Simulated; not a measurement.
Geometry (Å), basis def2-TZVPD:
```xyz
5

C      0.00000     0.00000     0.00000
H      0.62055     0.62689     0.63896
H     -0.64286    -0.62490     0.61853
H      0.63693    -0.63278    -0.61664
H     -0.61462     0.63079    -0.64085
```

Output of a run of the program:

```
Functional definition: B2PLYP
integrals: 0.02 GiB planned
535 factors; integrals over basis functions are off by at most 7.9e-4 eV
mean field: 0.18 GiB planned
mean field evaluation 1: about -1088.3991 eV, gradient 1.6e1 eV
mean field evaluation 2: about -1088.3960 eV, gradient 1.6e1 eV
mean field evaluation 4: about -1089.7901 eV, gradient 1.2e0 eV
mean field evaluation 8: about -1089.8108 eV, gradient 2.8e-2 eV
mean field evaluation 16: about -1089.8108 eV, gradient 1.7e-4 eV
mean field evaluation 32: about -1089.7845 eV, gradient 1.2e0 eV
mean field evaluation 64: about -1089.4945 eV, gradient 6.0e0 eV
mean field -1089.85846669 eV, -40.0515599182 hartree, gradient 2.2e-6 eV, S^2 2.003985; 6 other end points of the search recorded, 0 dependent functions left out
1 core orbitals not correlated
reference -1089.85860114 eV, -40.0515648591 hartree; 5, 3 occupied and 67, 69 virtual orbitals, 535 factors
second order -5.50889573 eV of doubles, -0.00000000 eV of singles
Total energy: -1091.34600298 eV, -40.1062258688 hartree
```

**Question.** Write an input that produces this run.

**Answer.** S² near 2 and the 5 and 3 correlated occupied orbitals mark a triplet. This is an excited state of methane, computed at the tetrahedral geometry of its singlet ground state, so the spin has to be set. One answer among several that fit: 
Input:
```yaml
crystal:
  periodic: [false, false, false]
  atoms:
    - {symbol: C, position_ang: [-0.00000000, 0.00000000, -0.00000000]}
    - {symbol: H, position_ang: [0.62054657, 0.62688914, 0.63896175]}
    - {symbol: H, position_ang: [-0.64285838, -0.62489528, 0.61852983]}
    - {symbol: H, position_ang: [0.63693263, -0.63278043, -0.61664082]}
    - {symbol: H, position_ang: [-0.61462083, 0.63078657, -0.64085076]}
basis:
  gaussian:
    orbitals: def2-TZVPD
hamiltonian:
  xc: {name: B2PLYP}
magnetization: {spin_polarized: true, initial_magnetization: 2}
correlation: {electrons: outside_noble_gas}
```
